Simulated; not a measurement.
Input file:

```yaml
crystal:
  periodic: [false, false, false]
  atoms:
    - {symbol: Ga, position_ang: [-0.003660, 0.337172, 1.508986]}
    - {symbol: Al, position_ang: [-0.021906, -1.724213, 0.000000]}
    - {symbol: Ga, position_ang: [-0.003660, 0.337172, -1.508986]}
    - {symbol: H, position_ang: [1.092816, -0.491477, 0.000000]}
basis:
  gaussian: {orbitals: cc-pVDZ}
magnetization: {spin_polarized: false, initial_magnetization: 2}
correlation: {method: bccd_t, electrons: outside_noble_gas}
```

```sh
$ dft run in.yaml --threads 1 --pin off --events-out ev --progress --plain --max-ram 2393MiB
```

Log:

```
872 factors; integrals over basis functions are off by at most 8.1e-4 eV
mean field evaluation 1: about -111263.3641 eV, gradient 7.4e0 eV
mean field evaluation 2: about -111263.3715 eV, gradient 7.4e0 eV
mean field evaluation 4: about -111263.8390 eV, gradient 1.3e0 eV
mean field evaluation 8: about -111263.8720 eV, gradient 1.6e-2 eV
mean field evaluation 16: about -111263.8312 eV, gradient 1.3e0 eV
mean field evaluation 32: about -111263.8720 eV, gradient 1.3e-5 eV
mean field evaluation 64: about -111263.8575 eV, gradient 5.3e-1 eV
mean field evaluation 96: about -111262.6465 eV, gradient 2.7e-1 eV
mean field evaluation 128: about -111261.7039 eV, gradient 7.1e-3 eV
mean field evaluation 160: about -111261.3145 eV, gradient 1.1e-2 eV
...
mean field -111263.87195631 eV, -4088.8718770332 hartree, gradient 1.5e-6 eV, S^2 2.000000; 20 other end points of the search recorded, 0 dependent functions left out
...
determinant -111263.87195631 eV, -4088.8718770332 hartree, with singles and doubles -111269.36553335 eV, -4089.0737622659 hartree
determinant -111263.24003404 eV, -4088.8486543183 hartree, with singles and doubles -111268.75981616 eV, -4089.0515025697 hartree
determinant -111262.64962782 eV, -4088.8269572896 hartree, with singles and doubles -111268.17144540 eV, -4089.0298803429 hartree
determinant -111262.07655888 eV, -4088.8058973948 hartree, with singles and doubles -111267.64340393 eV, -4089.0104751771 hartree
determinant -111261.70392135 eV, -4088.7922032182 hartree, with singles and doubles -111267.22736235 eV, -4088.9951859308 hartree
determinant -111261.31453096 eV, -4088.7778933853 hartree, with singles and doubles -111267.06508897 eV, -4088.9892224940 hartree
determinant -111261.18639226 eV, -4088.7731843746 hartree, with singles and doubles -111266.94337812 eV, -4088.9847497029 hartree
determinant -111261.12489949 eV, -4088.7709245571 hartree, with singles and doubles -111266.61125417 eV, -4088.9725443729 hartree
determinant -111261.00312254 eV, -4088.7664493369 hartree, with singles and doubles -111266.41798530 eV, -4088.9654418728 hartree
determinant -111260.61775375 eV, -4088.7522872949 hartree, with singles and doubles -111266.36671785 eV, -4088.9635578288 hartree
determinant -111260.58994518 eV, -4088.7512653487 hartree, with singles and doubles -111266.35665494 eV, -4088.9631880238 hartree
33 core orbitals not correlated: weight in the atoms' cores, before any rotation towards them, 0.999 or more for the frozen orbitals, at most 0.001 for the correlated occupied ones
reference -111263.87195631 eV, -4088.8718770332 hartree; 6, 4 occupied and 38, 40 virtual orbitals, 872 factors
second order -4.48475384 eV of doubles, -0.10922761 eV of singles
...
cycle   4  -5.48461784 eV  change    1.3e-3 eV  update   1.8e-3
cycle   5  -5.48508444 eV  change   -4.7e-4 eV  update   1.1e-3
cycle   6  -5.48504707 eV  change    3.7e-5 eV  update   5.8e-4
cycle   7  -5.48508676 eV  change   -4.0e-5 eV  update   2.9e-4
cycle   8  -5.48512108 eV  change   -3.4e-5 eV  update   1.7e-4
cycle   9  -5.48511870 eV  change    2.4e-6 eV  update   9.8e-5
cycle  10  -5.48512408 eV  change   -5.4e-6 eV  update   5.4e-5
cycle  11  -5.48512350 eV  change    5.7e-7 eV  update   2.7e-5
cycle  12  -5.48512388 eV  change   -3.7e-7 eV  update   1.4e-5
cycle  13  -5.48512159 eV  change    2.3e-6 eV  update   5.6e-6
perturbative correction -0.31870592 eV, -0.0117122266 hartree
Total energy: -111269.67578382 eV, -4089.0851637603 hartree
```

Ran on 1 thread of AMD EPYC 7R43, shared host: 83 s wall, 0.28 GiB peak host memory.
